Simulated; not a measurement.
Cohesive energy (eV/atom) of 21 elemental metals, computed with PBE (plane waves, PAW) and with HSE06 (plane waves, PAW). The set holds measured phases with no doubt noted on the run or the magnetic state but for the caveats below. 23 more of the class have both values but aren't in it, for one of these reasons: built or high-temperature cells, doubts on the run or the magnetic state, unlike cells, values of zero, layered or molecular crystals. Solids without a value at one level (not run, failed, or a magnetic order lost), or held back for tests, aren't counted.

All rows, in order of the shift (worked out from unrounded values):

```json
[
 {"solid": "fcc Cu", "PBE": "3.52", "HSE06": "3.08", "shift (eV/atom)": "-0.44"},
 {"solid": "hcp Lu", "PBE": "4.17", "HSE06": "4.00", "shift (eV/atom)": "-0.17"},
 {"solid": "fcc Pb", "PBE": "2.95", "HSE06": "2.79", "shift (eV/atom)": "-0.16"},
 {"solid": "fcc Ag", "PBE": "2.53", "HSE06": "2.38", "shift (eV/atom)": "-0.15"},
 {"solid": "fcc Au", "PBE": "3.05", "HSE06": "2.92", "shift (eV/atom)": "-0.13"},
 {"solid": "bcc Ba", "PBE": "1.88", "HSE06": "1.77", "shift (eV/atom)": "-0.12"},
 {"solid": "fcc Ca", "PBE": "1.91", "HSE06": "1.81", "shift (eV/atom)": "-0.10"},
 {"solid": "bcc Li", "PBE": "1.61", "HSE06": "1.55", "shift (eV/atom)": "-0.05"},
 {"solid": "fcc Sr", "PBE": "1.61", "HSE06": "1.57", "shift (eV/atom)": "-0.05"},
 {"solid": "bcc Na", "PBE": "1.08", "HSE06": "1.04", "shift (eV/atom)": "-0.04"},
 {"solid": "hcp Tl", "PBE": "2.01", "HSE06": "1.97", "shift (eV/atom)": "-0.04"},
 {"solid": "hcp Be", "PBE": "3.73", "HSE06": "3.70", "shift (eV/atom)": "-0.04"},
 {"solid": "bcc K", "PBE": "0.87", "HSE06": "0.84", "shift (eV/atom)": "-0.03"},
 {"solid": "bcc Rb", "PBE": "0.77", "HSE06": "0.75", "shift (eV/atom)": "-0.03"},
 {"solid": "bcc Cs", "PBE": "0.71", "HSE06": "0.69", "shift (eV/atom)": "-0.03"},
 {"solid": "fcc Al", "PBE": "3.43", "HSE06": "3.42", "shift (eV/atom)": "-0.01"},
 {"solid": "body-centred tetragonal In", "PBE": "2.32", "HSE06": "2.32", "shift (eV/atom)": "0.00"},
 {"solid": "α-phase Ga", "PBE": "2.63", "HSE06": "2.64", "shift (eV/atom)": "+0.02"},
 {"solid": "hcp Mg", "PBE": "1.50", "HSE06": "1.52", "shift (eV/atom)": "+0.02"},
 {"solid": "hcp Zn", "PBE": "1.11", "HSE06": "1.18", "shift (eV/atom)": "+0.07"},
 {"solid": "hcp Cd", "PBE": "0.75", "HSE06": "0.87", "shift (eV/atom)": "+0.13"}
]
```

The shift from PBE to HSE06 has a median of -0.04 eV/atom, and eight in ten lie between -0.16 eV/atom and +0.02 eV/atom; HSE06 is the larger in 5 of 21. Each level is at its own cell, so the shift holds the change of volume too.

The program's runs of these crystals have no spin polarisation.

Spin–orbit coupling is left out, also for the solids with elements from indium on (body-centred tetragonal In, bcc Ba, hcp Tl, bcc Cs, fcc Pb, hcp Lu, fcc Au); its size isn't shown.

Free atoms are spin-polarised, in the lowest state found; at levels without +SOC their spin–orbit coupling is left out. Each level is taken at its own relaxed cell. Caveats: the cell is over a tenth larger than the published one (another phase or state, or a fault of the published cell, is possible) (PBE: hcp Tl). The program's density-functional and Hartree–Fock values are scalar-relativistic unless marked +SOC, with PAW data made under PBE.
